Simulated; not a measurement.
# CH4FSi: rigid torsion scan, by script

A script is to give a rigid torsion scan; the system is CH4FSi. SMILES: FC[SiH2].

Computed with an electronic-structure code through its Python package. The levels of theory stand in the script.

### Step 1. Starting point

Bond lengths: F1–C2 1.381 Å, C2–Si3 1.867 Å, C2–H4 1.109 Å, C2–H5 1.109 Å, Si3–H6 1.470 Å, Si3–H7 1.470 Å. Angles: F1–C2–Si3 109.5°, F1–C2–H4 109.5°, F1–C2–H5 109.5°, Si3–C2–H4 109.4°, Si3–C2–H5 109.5°, H4–C2–H5 109.5°, C2–Si3–H6 109.4°, C2–Si3–H7 109.4°, H6–Si3–H7 109.5°.

No structure file is read: the coordinates are typed or built in the script.

### Step 2. Script

Input file ch4fsi_torsion.py:

```python
"""Energy of CH4FSi as one group turns about a bond."""

import dft as az
from ase import Atoms

atoms = Atoms(["F", "C", "Si", "H", "H", "H", "H"], positions=[
    (-1.5312, 0.5803, 0.8496),
    (-0.7786, -0.0938, -0.0925),
    (1.0043, -0.1476, 0.4579),
    (-0.8486, 0.4317, -1.067),
    (-1.163, -1.1287, -0.2017),
    (1.8034, -0.8662, -0.5456),
    (1.5138, 1.2244, 0.5992),
])

# relax first, so that the scan starts from a minimum
first = az.Crystal.molecule_from_ase(atoms).calculation()
first = first.basis(gaussian="def2-SVP")
first = first.spin("collinear", total=1)
first = first.functional("pbe0")
first = first.relax(force_tolerance=0.02, max_steps=80)
atoms.positions = first.run(threads=1).report["positions_ang"]

start = atoms.get_dihedral(0, 1, 2, 5)
energies = {}
for turn in range(0, 360, 30):
    turned = atoms.copy()
    turned.set_dihedral(0, 1, 2, 5, start + turn, indices=[2, 5, 6])
    calc = (
        az.Crystal.molecule_from_ase(turned).calculation()
        .basis(gaussian="def2-SVP")
        .correlation("mp2")
        .spin("collinear", total=1)
    )
    energies[round((start + turn) % 360)] = calc.run(threads=1).report["free_energy_ev"]
floor = min(energies.values())
print("dihedral F0-C1-Si2-H5 (deg)   E - E(min) (kcal/mol)")
for angle, e in sorted(energies.items()):
    print(f"{angle:8d} {23.060548 * (e - floor):14.3f}  " + "#" * int(30 * (e - floor) / max(max(energies.values()) - floor, 1e-9)))
```

### Step 3. The input behind the calls

The package turns the script's settings into the engine's input (first run):

```yaml
crystal:
  periodic: [false, false, false]
  atoms:
    - { symbol: F, position_ang: [-1.5312, 0.5803, 0.8496] }
    - { symbol: C, position_ang: [-0.7786, -0.0938, -0.0925] }
    - { symbol: Si, position_ang: [1.0043, -0.1476, 0.4579] }
    - { symbol: H, position_ang: [-0.8486, 0.4317, -1.067] }
    - { symbol: H, position_ang: [-1.163, -1.1287, -0.2017] }
    - { symbol: H, position_ang: [1.8034, -0.8662, -0.5456] }
    - { symbol: H, position_ang: [1.5138, 1.2244, 0.5992] }
basis:
  gaussian:
    orbitals: def2-SVP
hamiltonian:
  xc: pbe0
magnetization:
  spin_polarized: true
  initial_magnetization: 1.0
relax:
  f_tol: 0.02
  max_steps: 80
```

### Step 4. Launch

On the command line:

```console
python ch4fsi_torsion.py
```

Standard output:

```text
dihedral F0-C1-Si2-H5 (deg)   E - E(min) (kcal/mol)
      28          1.335  ##################
      58          0.364  #####
      88          1.127  ###############
     118          1.949  ###########################
     148          1.114  ###############
     178          0.270  ###
     208          1.217  ################
     238          2.151  ##############################
     268          1.065  ##############
     298          0.000
     328          0.969  #############
     358          2.143  #############################
```

It took 22 s on 1 thread of Arm Neoverse V2, shared host; peak memory 0.23 GiB.

### Step 5. The relaxation of run 0, step by step

The steps of the relaxation:

| step | energy from step 1 (eV) | largest force component (eV/Å) |
| --- | --- | --- |
| 1 | 0.0000 | 0.5255 |
| 2 | -0.0372 | 0.3696 |
| 3 | -0.0413 | 0.1450 |
| 4 | -0.0417 | 0.0288 |
| 5 | -0.0417 | 0.0275 |
| 6 | -0.0418 | 0.0034 |

Step 1 is the start.

Before: Bond lengths: F1–C2 1.381 Å, C2–Si3 1.867 Å, C2–H4 1.109 Å, C2–H5 1.109 Å, Si3–H6 1.470 Å, Si3–H7 1.470 Å. Angles: F1–C2–Si3 109.5°, F1–C2–H4 109.5°, F1–C2–H5 109.5°, Si3–C2–H4 109.4°, Si3–C2–H5 109.5°, H4–C2–H5 109.5°, C2–Si3–H6 109.4°, C2–Si3–H7 109.4°, H6–Si3–H7 109.5°.

After: Bond lengths: F1–C2 1.376 Å, C2–Si3 1.909 Å, C2–H4 1.107 Å, C2–H5 1.105 Å, Si3–H6 1.498 Å, Si3–H7 1.496 Å. Angles: F1–C2–Si3 110.9°, F1–C2–H4 108.9°, F1–C2–H5 109.5°, Si3–C2–H4 109.7°, Si3–C2–H5 110.7°, H4–C2–H5 107.1°, C2–Si3–H6 109.3°, C2–Si3–H7 110.9°, H6–Si3–H7 110.8°.

Run 0 is this relaxation; the runs after it count from 1.

### Step 6. Run by run

One row for each of the 12 runs:

```
run  turn (°)  energy from run 5 (eV)  <S²>  iterations in all  CPU time (s)
  1         0                  0.0117  0.75                 17          0.47
  2        30                  0.0528  0.75                 15          0.47
  3        60                  0.0933  0.75                 17          0.47
  4        90                  0.0462  0.75                 17          0.47
  5       120                  0.0000  0.75                 17          0.47
  6       150                  0.0420  0.75                 17          0.47
  7       180                  0.0929  0.75                 17          0.47
  8       210                  0.0579  0.75                 15          0.47
  9       240                  0.0158  0.75                 17          0.47
 10       270                  0.0489  0.75                 17          0.46
 11       300                  0.0845  0.75                 16          0.46
 12       330                  0.0483  0.75                 17          0.46
```

### Step 7. Results

| quantity | value |
| --- | --- |
| runs compared | 12 |
| range of energy | 0.093 eV |
| lowest point, turn (°) | 120 |

In words: The lowest point lies at a turn of 120°, the highest 0.093 eV (9.0 kJ/mol) above it at 60°. The grid can miss the true lowest and highest points, and the rest of the molecule is held rigid. Run 0: After 5 moves the largest shift is 0.067 Å, of atom 7 (H). Notes:
- The scan is rigid and the energies are electronic, in a modest basis. With rigid groups the curve can differ much from the relaxed path, the start wasn't checked as a minimum of this torsion, and equivalent turns needn't return to the same energy.
- The start is relaxed with a density functional and scanned with the wavefunction method, so it isn't exactly that method's minimum.
